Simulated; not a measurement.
Molecular dynamics of CH₅B

Input file:

```yaml
crystal:
  periodic: [false, false, false]
  atoms:
    - { symbol: B, position_ang: [-0.017029, 0.02076, -0.012882] }
    - { symbol: H, position_ang: [0.004207, 0.24252, 1.186546] }
    - { symbol: H, position_ang: [1.024159, -0.318927, -0.550477] }
    - { symbol: C, position_ang: [-1.351567, 0.073521, -0.810329] }
    - { symbol: H, position_ang: [-1.742862, -0.96983, -0.675752] }
    - { symbol: H, position_ang: [-2.135871, 0.735564, -0.393295] }
    - { symbol: H, position_ang: [-1.255636, 0.216391, -1.904511] }
basis:
  gaussian: { orbitals: def2-SVP }
hamiltonian:
  xc: pbe
  dispersion: d4
md:
  timestep: 0.5
  n_steps: 150
  ensemble: nvt_langevin
  temperature: 300.0
  initial_velocities: maxwell_boltzmann
  seed: 875675
  friction: 0.02
```

Command:

```bash
$ dft run input.yaml --threads 1 --pin off --max-ram 2048MiB --backend cpu --events-out ev --progress --plain --runs-dir out
```

It starts from a relaxed structure.

Output, in part (step lines, the closing report, with atoms numbered from 0):

```
md step     0: t =     0.00 fs  T =   257.1 K  F+E_penalty+E_count = -1789.81025283 eV  E_kin = 0.232668 eV  (22 SCF iters)
md step     1: t =     0.50 fs  T =   263.4 K  F+E_penalty+E_count = -1789.80470361 eV  E_kin = 0.238295 eV  (26 SCF iters)
md step     2: t =     1.00 fs  T =   240.9 K  F+E_penalty+E_count = -1789.78962355 eV  E_kin = 0.217941 eV  (26 SCF iters)
md step     3: t =     1.50 fs  T =   215.3 K  F+E_penalty+E_count = -1789.76906760 eV  E_kin = 0.194834 eV  (26 SCF iters)
md step     4: t =     2.00 fs  T =   169.3 K  F+E_penalty+E_count = -1789.74897415 eV  E_kin = 0.153228 eV  (26 SCF iters)
md step     5: t =     2.50 fs  T =   143.0 K  F+E_penalty+E_count = -1789.73229308 eV  E_kin = 0.129358 eV  (26 SCF iters)
md step     6: t =     3.00 fs  T =   137.4 K  F+E_penalty+E_count = -1789.72046470 eV  E_kin = 0.124296 eV  (26 SCF iters)
md step     7: t =     3.50 fs  T =   136.5 K  F+E_penalty+E_count = -1789.71548027 eV  E_kin = 0.123531 eV  (26 SCF iters)
[... lines left out ...]
Total energy: -1789.69339943 eV, -65.7700193312 hartree
Atom 0 at    -0.181545     0.252421     0.177400 Å, force     0.581638     0.716328    -0.075035 eV/Å
Atom 1 at    -0.127125     1.010379     1.160481 Å, force    -0.132178    -0.494382    -0.227812 eV/Å
Atom 2 at     0.662371    -0.625456     0.039981 Å, force    -0.050877     0.058157     0.183975 eV/Å
Atom 3 at    -1.209034     0.439270    -0.976240 Å, force    -1.186143    -0.260761     0.980744 eV/Å
Atom 4 at    -1.601778    -0.601610    -1.070637 Å, force    -0.109686    -0.108848    -0.255077 eV/Å
Atom 5 at    -2.114264     1.071187    -0.727718 Å, force     0.763450    -0.077888    -0.407318 eV/Å
Atom 6 at    -0.781120     0.650423    -1.968044 Å, force     0.133797     0.167394    -0.199477 eV/Å
Dipole moment:    -0.126526    -0.029324    -0.136586 e Å
```

The steps, from the saved trajectory:

```json
{"time (fs)": "0", "T (K)": "257", "potential energy less start (eV)": "0.000"}
{"time (fs)": "2.5", "T (K)": "143", "potential energy less start (eV)": "0.078"}
{"time (fs)": "5", "T (K)": "148", "potential energy less start (eV)": "0.086"}
{"time (fs)": "7.5", "T (K)": "125", "potential energy less start (eV)": "0.112"}
{"time (fs)": "10", "T (K)": "142", "potential energy less start (eV)": "0.120"}
{"time (fs)": "12.5", "T (K)": "203", "potential energy less start (eV)": "0.086"}
{"time (fs)": "15", "T (K)": "202", "potential energy less start (eV)": "0.117"}
{"time (fs)": "17.5", "T (K)": "109", "potential energy less start (eV)": "0.199"}
{"time (fs)": "20", "T (K)": "265", "potential energy less start (eV)": "0.140"}
{"time (fs)": "22.5", "T (K)": "215", "potential energy less start (eV)": "0.214"}
{"time (fs)": "25", "T (K)": "275", "potential energy less start (eV)": "0.168"}
{"time (fs)": "27.5", "T (K)": "350", "potential energy less start (eV)": "0.106"}
{"time (fs)": "30", "T (K)": "282", "potential energy less start (eV)": "0.158"}
{"time (fs)": "32.5", "T (K)": "323", "potential energy less start (eV)": "0.110"}
{"time (fs)": "35", "T (K)": "295", "potential energy less start (eV)": "0.106"}
{"time (fs)": "37.5", "T (K)": "161", "potential energy less start (eV)": "0.230"}
{"time (fs)": "40", "T (K)": "251", "potential energy less start (eV)": "0.139"}
{"time (fs)": "42.5", "T (K)": "216", "potential energy less start (eV)": "0.149"}
{"time (fs)": "45", "T (K)": "192", "potential energy less start (eV)": "0.180"}
{"time (fs)": "47.5", "T (K)": "306", "potential energy less start (eV)": "0.101"}
{"time (fs)": "50", "T (K)": "228", "potential energy less start (eV)": "0.165"}
{"time (fs)": "52.5", "T (K)": "234", "potential energy less start (eV)": "0.168"}
{"time (fs)": "55", "T (K)": "325", "potential energy less start (eV)": "0.109"}
{"time (fs)": "57.5", "T (K)": "359", "potential energy less start (eV)": "0.148"}
{"time (fs)": "60", "T (K)": "413", "potential energy less start (eV)": "0.081"}
{"time (fs)": "62.5", "T (K)": "416", "potential energy less start (eV)": "0.068"}
{"time (fs)": "65", "T (K)": "371", "potential energy less start (eV)": "0.119"}
{"time (fs)": "67.5", "T (K)": "432", "potential energy less start (eV)": "0.106"}
{"time (fs)": "70", "T (K)": "378", "potential energy less start (eV)": "0.137"}
{"time (fs)": "72.5", "T (K)": "323", "potential energy less start (eV)": "0.166"}
{"time (fs)": "75", "T (K)": "395", "potential energy less start (eV)": "0.117"}
```

The run went to its last step. A run of 0.075 ps of so small a system gives no equilibrium averages.

The same pairs are bonded in the first frame and the last. Pairs count as bonded within 1.25 times the sum of covalent radii (0.12 Å more for H–H).

Last frame:

```xyz
7
Properties=species:S:1:pos:R:3
B -0.181 0.252 0.177
H -0.127 1.010 1.161
H 0.662 -0.625 0.040
C -1.209 0.439 -0.976
H -1.602 -0.602 -1.071
H -2.114 1.071 -0.728
H -0.781 0.650 -1.968
```

Run time: 110 s on 1 thread of Arm Neoverse V2, with other jobs on the host, peak memory 0.09 GiB.
